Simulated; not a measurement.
**CHB (singlet): from Hartree-Fock to the top rungs at distance B1–H3 = 1.469 Å, 6-31G**

An exercise on one series of results from a longer session: the logs are not shown, and one member is left open.

The runs use an electronic-structure code, Gaussian basis; 6-31G, core rule «outside noble gas», up to 2 orbitals frozen.

Plan: UHF; CCSD(T) on RHF; CCSD(T) on UHF; BCCD(T) on RHF; CISD; CCSDT(Q) on RHF; CCSDT(Q) on UHF; CISDTQ; CCSDTQ on RHF; CCSDTQ on UHF; CASSCF and MRCISD+Q, 2 electrons in 2 orbitals; CASSCF and NEVPT2, 2 electrons in 2 orbitals; CASSCF and MRCISD+Q, 8 electrons in 9 orbitals; CASSCF and NEVPT2, 8 electrons in 9 orbitals; Full CI.

18 further runs of the same task are left out: 3 for a known fault of the program, 11 that didn't finish, 4 set aside as unsound or not needed.

## What is computed

The geometry derives from a PBE0/def2-TZVP stationary point (not a proven minimum). One bond is set to the value named and the two fragments are kept rigid.

3 atoms, charge 0, spin multiplicity 1.

Atoms are counted from 1 here; the program's logs count them from 0.

Bond lengths: B1–C2 1.464 Å.

Set-up of the first run:

Contents of in.yaml:

```yaml
crystal:
  periodic: [false, false, false]
  atoms:
    - {symbol: B, position_ang: [0.000000, 0.000000, 0.001614]}
    - {symbol: C, position_ang: [0.000000, 0.000000, 1.465771]}
    - {symbol: H, position_ang: [0.000000, 0.000000, -1.467386]}
basis:
  gaussian: {orbitals: 6-31G}
magnetization: {spin_polarized: true, initial_magnetization: 0}
hamiltonian: {xc: hf}
output: {orbitals: {seedname: orbitals}}
```

Started as:

```console
$ dft run in.yaml --threads 1 --pin off --events-out ev --progress --plain --max-ram 2393MiB
```

Steps of the session up to this table: UHF; CCSD(T) on RHF; CCSD(T) on UHF; BCCD(T) on RHF; CISD; CCSDT(Q) on RHF; CCSDT(Q) on UHF; CISDTQ; CCSDTQ on RHF; CCSDTQ on UHF; CASSCF and MRCISD+Q, 2 electrons in 2 orbitals; CASSCF and NEVPT2, 2 electrons in 2 orbitals; CASSCF and MRCISD+Q, 8 electrons in 9 orbitals; CASSCF and NEVPT2, 8 electrons in 9 orbitals; Full CI.

One table of the session follows, with a row left open; its other results are not shown here.

| method | from FCI (kcal/mol) |
| --- | --- |
| RHF | +96.72 |
| RMP2 | +26.51 |
| CISD | +11.91 |
| RCCSD | +5.39 |
| RCCSD(T) | +2.39 |
| BCCD(T) | +2.43 |
| RCCSDT | ? |
| CISDTQ | +1.31 |
| RCCSDT(Q) | +0.67 |
| RCCSDTQ | +0.08 |
| CASSCF valence | +23.38 |
| NEVPT2 valence | +6.31 |
| MRCISD valence | +0.55 |
| MRCISD+Q valence | +0.09 |
| FCI | 0 |

**Question.** Estimate the row for RCCSDT.

The run gave: from FCI (kcal/mol): +1.40. In the column «from FCI (kcal/mol)» it lies between CISDTQ (+1.31) and RCCSD(T) (+2.39).

Not comparable, so not listed: CASSCF and MRCISD+Q, 2 electrons in 2 orbitals (they don't share determinant, frozen orbitals or solution with the rows shown, or repeat one).

Caveats from the session: The report flags that the cluster equations may have other roots. Left out of the table: CASSCF pair, NEVPT2 pair (the active space lost an orbital or holds another state than full CI finds). Left out of the table: UHF, UMP2, UCCSD, UCCSD(T), UCCSDT, UCCSDT(Q), UCCSDTQ (another determinant or state than the rows shown). The program flags RCCSDTQ as in doubt, so those rows may rest on another solution; read them beside their warnings. Warnings in the runs' records: large orbital response, passed over end.

Timing: 15 timed runs behind this (inputs of 3 atoms) needed 0.21 to 77 s of wall time each (median 1.3 s), on one thread of Arm Neoverse V2. Of these: BCCD(T)/6-31G, 0.27 s; CCSD(T)/6-31G (2 runs), 0.3 to 1.8 s each; CCSDT(Q)/6-31G (2 runs), 0.69 to 12 s each; CCSDTQ/6-31G (2 runs), 6.5 to 77 s each. Each time covers all that its run computed. The hosts were shared, and the program was a development build.
